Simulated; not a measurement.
# H3O2 radical: energies up the ladder, part 3 of 3

Wanted for H3O2 radical: energies up the ladder. Spin multiplicity 2.

Gaussian bases. The steps go on from the part before.

## 6. Single point, r2SCAN-D4/def2-TZVPPD

Input file input.yaml:

```yaml
crystal:
  periodic: [false, false, false]
  atoms:
    - { symbol: O, position_ang: [0.96686405, 0.6045002, -0.88919228] }
    - { symbol: O, position_ang: [-0.71945498, -0.39281326, 0.63330152] }
    - { symbol: H, position_ang: [0.07209315, -0.34523206, 1.17408525] }
    - { symbol: H, position_ang: [0.23080156, 1.2341162, -0.91019171] }
    - { symbol: H, position_ang: [-0.54033378, -1.09816107, 0.00749722] }
magnetization:
  spin_polarized: true
  initial_magnetization: 1
basis:
  gaussian: { orbitals: def2-TZVPPD.json }
hamiltonian:
  xc: r2scan
  dispersion: d4
```

Started as:

```sh
$ dft run input.yaml --threads 4 --pin off --max-ram 10240MiB --backend cpu --events-out ev --progress --plain --runs-dir out
```

Standard output, cut to the lines that bear on the results:

```text
Warning: RAYON_NUM_THREADS=4 ignored (pool sized by the plan → 4); use --threads N
[...]
Functional definition: r2SCAN
[...]
545 factors; their error is unknown
[...]
mean field -4140.67608708 eV, -152.1670395493 hartree, gradient 1.8e-5 eV, S^2 0.754744; 2 other end points of the search recorded, 0 dependent functions left out
reference -4140.67611134 eV, -152.1670404407 hartree; 10, 9 occupied and 121, 122 virtual orbitals, 545 factors
Total energy: -4140.68204307 eV, -152.1672584276 hartree
```

Wall time 6.5 s (4 threads of Intel Xeon at 2.50GHz (Skylake/Cascade Lake), shared host); peak memory 0.23 GiB.

## 7. Single point, B3LYP-D4/def2-TZVPPD

Changes to input.yaml since step 6:

```diff
@@ -14,3 +14,3 @@
 hamiltonian:
-  xc: r2scan
+  xc: { name: B3LYP }
   dispersion: d4
```

Started as:

```sh
$ dft run input.yaml --threads 4 --pin off --max-ram 10240MiB --backend cpu --events-out ev --progress --plain --runs-dir out
```

Standard output, cut to the lines that bear on the results:

```text
Warning: RAYON_NUM_THREADS=4 ignored (pool sized by the plan → 4); use --threads N
[...]
Functional definition: B3LYP
[...]
545 factors; their error is unknown
[...]
mean field -4142.86083567 eV, -152.2473275791 hartree, gradient 6.6e-6 eV, S^2 0.753669; 2 other end points of the search recorded, 0 dependent functions left out
reference -4142.86107836 eV, -152.2473364976 hartree; 10, 9 occupied and 121, 122 virtual orbitals, 545 factors
Total energy: -4142.89905409 eV, -152.2487320799 hartree
```

It took 5.2 s on 4 threads of Intel Xeon at 2.50GHz (Skylake/Cascade Lake), shared host; peak memory 0.26 GiB.

## 8. Single point, wB97M-V/def2-TZVPPD

Changes to input.yaml since step 7:

```diff
@@ -14,3 +14,2 @@
 hamiltonian:
-  xc: { name: B3LYP }
-  dispersion: d4
+  xc: { name: wB97M-V }
```

Started as:

```sh
$ dft run input.yaml --threads 4 --pin off --max-ram 10240MiB --backend cpu --events-out ev --progress --plain --runs-dir out
```

Standard output, cut to the lines that bear on the results:

```text
Warning: RAYON_NUM_THREADS=4 ignored (pool sized by the plan → 4); use --threads N
[...]
Functional definition: wB97M-V
[...]
  gx(w, u) = 1 - cx + cx01*u + cx10*w
  gss(w, u) = css00 + css04*u^4 + css10*w + css20*w^2 + css43*w^4*u^3
  gos(w, u) = cos00 + cos10*w + (cos20 + cos21*u)*w^2 + (cos60 + cos61*u)*w^6
[...]
      + integral(e_c_pw_mod_opposite_spin*gos(b97_w_opposite, b97_u_opposite)) + vv10(b, c)
545 factors; their error is unknown
182 factors; integrals over basis functions are off by at most 2.3e-5 eV
[...]
mean field -4141.19578500 eV, -152.1861380955 hartree, gradient 9.9e-6 eV, S^2 0.753511; 2 other end points of the search recorded, 0 dependent functions left out
reference -4141.19584775 eV, -152.1861404014 hartree; 10, 9 occupied and 121, 122 virtual orbitals, 545 factors
Total energy: -4141.19584775 eV, -152.1861404014 hartree
```

Wall time 15 s (4 threads of Intel Xeon at 2.50GHz (Skylake/Cascade Lake), shared host); peak memory 0.36 GiB.

## 9. Single point, B2PLYP/def2-TZVPPD

Changes to input.yaml since step 8:

```diff
@@ -14,2 +14,2 @@
 hamiltonian:
-  xc: { name: wB97M-V }
+  xc: { name: B2PLYP }
```

Started as:

```sh
$ dft run input.yaml --threads 4 --pin off --max-ram 10240MiB --backend cpu --events-out ev --progress --plain --runs-dir out
```

Standard output, cut to the lines that bear on the results:

```text
Warning: RAYON_NUM_THREADS=4 ignored (pool sized by the plan → 4); use --threads N
[...]
Functional definition: B2PLYP
[...]
763 factors; integrals over basis functions are off by at most 1.0e-3 eV
[...]
mean field -4135.89564661 eV, -151.9913616020 hartree, gradient 4.6e-6 eV, S^2 0.754876; 2 other end points of the search recorded, 0 dependent functions left out
2 core orbitals not correlated: weight in the atoms' cores, before any rotation towards them, 1.000 or more for the frozen orbitals, at most 0.000 for the correlated occupied ones
reference -4135.89579630 eV, -151.9913671033 hartree; 8, 7 occupied and 121, 122 virtual orbitals, 763 factors
second order -15.20571482 eV of doubles, -0.00000000 eV of singles
Total energy: -4140.00133931 eV, -152.1422430258 hartree
```

It took 8.8 s on 4 threads of Intel Xeon at 2.50GHz (Skylake/Cascade Lake), shared host; peak memory 0.25 GiB.

## 10. Single point, LDA/def2-TZVPPD

Changes to input.yaml since step 9:

```diff
@@ -14,2 +14,2 @@
 hamiltonian:
-  xc: { name: B2PLYP }
+  xc: lda
```

Started as:

```sh
$ dft run input.yaml --threads 4 --pin off --max-ram 10240MiB --backend cpu --events-out ev --progress --plain --runs-dir out
```

Standard output, cut to the lines that bear on the results:

```text
Warning: RAYON_NUM_THREADS=4 ignored (pool sized by the plan → 4); use --threads N
[...]
Functional definition: SPW92
[...]
545 factors; their error is unknown
[...]
mean field -4112.33051944 eV, -151.1253591516 hartree, gradient 4.4e-6 eV, S^2 0.752654; 3 other end points of the search recorded, 0 dependent functions left out
reference -4112.33057008 eV, -151.1253610126 hartree; 10, 9 occupied and 121, 122 virtual orbitals, 545 factors
Total energy: -4112.33057008 eV, -151.1253610126 hartree
```

It took 3.2 s on 4 threads of Intel Xeon at 2.50GHz (Skylake/Cascade Lake), shared host; peak memory 0.17 GiB.

## 11. Single point, PBE0-D4/def2-SVPD

Changes to input.yaml since step 10:

```diff
@@ -12,4 +12,5 @@
 basis:
-  gaussian: { orbitals: def2-TZVPPD.json }
+  gaussian: { orbitals: def2-SVPD }
 hamiltonian:
-  xc: lda
+  xc: pbe0
+  dispersion: d4
```

Started as:

```sh
$ dft run input.yaml --threads 4 --pin off --max-ram 10240MiB --backend cpu --events-out ev --progress --plain --runs-dir out
```

Standard output, cut to the lines that bear on the results:

```text
Warning: RAYON_NUM_THREADS=4 ignored (pool sized by the plan → 4); use --threads N
[...]
[... 1 set-up line as earlier in the session ...]
[...]
562 factors; their error is unknown
[...]
mean field -4133.51133838 eV, -151.9037398908 hartree, gradient 1.8e-5 eV, S^2 0.753631; 2 other end points of the search recorded, 0 dependent functions left out
reference -4133.51136889 eV, -151.9037410121 hartree; 10, 9 occupied and 60, 61 virtual orbitals, 562 factors
Total energy: -4133.53096094 eV, -151.9044610066 hartree
```

It took 3.4 s on 4 threads of Intel Xeon at 2.50GHz (Skylake/Cascade Lake), shared host; peak memory 0.15 GiB.

## 12. Single point, PBE-D4/def2-SVPD

Changes to input.yaml since step 11:

```diff
@@ -14,3 +14,3 @@
 hamiltonian:
-  xc: pbe0
+  xc: pbe
   dispersion: d4
```

Started as:

```sh
$ dft run input.yaml --threads 4 --pin off --max-ram 10240MiB --backend cpu --events-out ev --progress --plain --runs-dir out
```

Standard output, cut to the lines that bear on the results:

```text
Warning: RAYON_NUM_THREADS=4 ignored (pool sized by the plan → 4); use --threads N
[...]
[... 1 set-up line as earlier in the session ...]
[...]
562 factors; their error is unknown
[...]
mean field -4133.57856240 eV, -151.9062103279 hartree, gradient 1.5e-5 eV, S^2 0.752595; 3 other end points of the search recorded, 0 dependent functions left out
reference -4133.57860204 eV, -151.9062117848 hartree; 10, 9 occupied and 60, 61 virtual orbitals, 562 factors
Total energy: -4133.60251389 eV, -151.9070905289 hartree
```

Run time: 2.4 s. Hardware: 4 threads of Intel Xeon at 2.50GHz (Skylake/Cascade Lake), shared host; peak memory 0.12 GiB.

## 13. Single point, CCSD(T)/def2-TZVPPD

Changes to input.yaml since step 12:

```diff
@@ -12,5 +12,6 @@
 basis:
-  gaussian: { orbitals: def2-SVPD }
-hamiltonian:
-  xc: pbe
-  dispersion: d4
+  gaussian: { orbitals: def2-TZVPPD.json }
+correlation:
+  method: ccsd_t
+scf:
+  omitted_lower_state_checks: [cluster_reference]
```

Started as:

```sh
$ dft run input.yaml --threads 4 --pin off --max-ram 10240MiB --backend cpu --events-out ev --progress --plain --runs-dir out
```

Standard output, cut to the lines that bear on the results:

```text
Warning: RAYON_NUM_THREADS=4 ignored (pool sized by the plan → 4); use --threads N
[...]
Functional definition: HF
[...]
763 factors; integrals over basis functions are off by at most 1.0e-3 eV
[...]
mean field -4122.20373865 eV, -151.4881932654 hartree, gradient 5.3e-6 eV, S^2 0.757770; 3 other end points of the search recorded, 0 dependent functions left out
2 core orbitals not correlated: weight in the atoms' cores, before any rotation towards them, 1.000 or more for the frozen orbitals, at most 0.000 for the correlated occupied ones
reference -4122.20373865 eV, -151.4881932654 hartree; 8, 7 occupied and 121, 122 virtual orbitals, 763 factors
second order -12.71078210 eV of doubles, -0.00000000 eV of singles
cycle   1  -12.92485621 eV  change   -2.1e-1 eV  update   6.6e-2
[...]
cycle  12  -13.24607286 eV  change   -1.0e-5 eV  update   1.4e-5
perturbative correction -0.38833984 eV, -0.0142712257 hartree
Total energy: -4135.83815135 eV, -151.9892486902 hartree
Checks for a lower state left out: cluster_reference
```

Wall time 35 s (4 threads of Intel Xeon at 2.50GHz (Skylake/Cascade Lake), shared host); peak memory 1.5 GiB.

## 14. Single point, CCSD(T)/def2-QZVPPD

Changes to input.yaml since step 13:

```diff
@@ -12,3 +12,3 @@
 basis:
-  gaussian: { orbitals: def2-TZVPPD.json }
+  gaussian: { orbitals: def2-QZVPPD.json }
 correlation:
```

Started as:

```sh
$ dft run input.yaml --threads 4 --pin off --max-ram 10240MiB --backend cpu --events-out ev --progress --plain --runs-dir out
```

Standard output, cut to the lines that bear on the results:

```text
Warning: RAYON_NUM_THREADS=4 ignored (pool sized by the plan → 4); use --threads N
[...]
[... 1 set-up line as earlier in the session ...]
[...]
1359 factors; integrals over basis functions are off by at most 9.2e-4 eV
[...]
mean field -4122.37199287 eV, -151.4943764938 hartree, gradient 3.4e-6 eV, S^2 0.757905; 3 other end points of the search recorded, 0 dependent functions left out
2 core orbitals not correlated: weight in the atoms' cores, before any rotation towards them, 1.000 or more for the frozen orbitals, at most 0.000 for the correlated occupied ones
reference -4122.37199287 eV, -151.4943764938 hartree; 8, 7 occupied and 221, 222 virtual orbitals, 1359 factors
second order -13.72266537 eV of doubles, -0.00000000 eV of singles
cycle   1  -13.80595165 eV  change   -8.3e-2 eV  update   6.4e-2
[...]
cycle  12  -14.13090899 eV  change   -1.0e-5 eV  update   1.4e-5
perturbative correction -0.44577803 eV, -0.0163820404 hartree
Total energy: -4136.94867989 eV, -152.0300598613 hartree
Checks for a lower state left out: cluster_reference
```

Wall time 21 min (4 threads of Intel Xeon at 2.50GHz (Skylake/Cascade Lake), shared host); peak memory 3.3 GiB.

## 15. Extrapolation to the basis-set limit

CCSD(T)/CBS estimate, frozen core: CCSD(T) correlation extrapolated, from def2-TZVPPD and def2-QZVPPD: mean field -4122.3952 eV, total -4137.6698 eV. The exponents are 7.88 (mean field) and 2.97 (correlation).

## 16. The levels compared

| level | O1–H4 (Å) | O2–H3 (Å) | rotational constants (MHz) | dipole (D) | highest frequency (cm⁻¹) | CPU time |
| --- | --- | --- | --- | --- | --- | --- |
| PBE0-D4/def2-TZVPPD | 0.9688 | 0.9598 | 197230, 9437, 9394.6 | 0.34 | 3950 | 5.4 min |

Constants are for the commonest isotopes at the equilibrium geometry; times are CPU times of the relaxations.

## 17. Total energies

```
                level  energy (eV)  CPU time
   PBE-D4/def2-TZVPPD   -4138.3444     9.5 s
r2SCAN-D4/def2-TZVPPD   -4140.6820      20 s
 B3LYP-D4/def2-TZVPPD   -4142.8991      16 s
  wB97M-V/def2-TZVPPD   -4141.1958      46 s
   B2PLYP/def2-TZVPPD   -4140.0013      24 s
      LDA/def2-TZVPPD   -4112.3306     5.5 s
    PBE0-D4/def2-SVPD   -4133.5310     7.6 s
     PBE-D4/def2-SVPD   -4133.6025     4.6 s
  CCSD(T)/def2-TZVPPD   -4135.8382   1.9 min
  CCSD(T)/def2-QZVPPD   -4136.9487    80 min
          CCSD(T)/CBS   -4137.6698         -
```

## 18. Results

The summary covers parts 1 to 3.

```
                          quantity            value
      O1–H4 at PBE0-D4/def2-TZVPPD          0.969 Å
      O2–H3 at PBE0-D4/def2-TZVPPD          0.960 Å
frequencies at PBE0-D4/def2-TZVPPD  95 to 3950 cm⁻¹
             energy at CCSD(T)/CBS     -4137.670 eV
```

In words: No mode is imaginary, so the geometry is a minimum. These totals serve in differences with atoms or fragments at the same level; alone they don't rank the methods.
